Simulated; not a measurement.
System: rutile SnO2. Method: PBE (PAW).

A relaxed, unreconstructed slab of the (101) face has 36 atoms, two equal faces of 28.057 Å² each and an energy of -85903.1792 eV. A bulk cell of 12 atoms with the same orientation and in-plane k mesh has -28636.0051 eV. Energies are extrapolated to zero smearing.

Run with plane-wave cutoff 500 eV, 6×6×1 k mesh (along the axes of the cell as run), gaussian smearing 0.02 eV, scalar-relativistic PAW data made under PBE.

Worked out: γ = (E_slab − N E_bulk per atom)/2A = [-85903.1792 − 36 × (-28636.0051/12)]/(2 × 28.057) = 0.0862 eV/Å². With 16.022 J/m² per eV/Å² this is 1.38 J/m², or 2.42 eV per surface cell and face.

The program is a quantum-chemistry and plane-wave code.
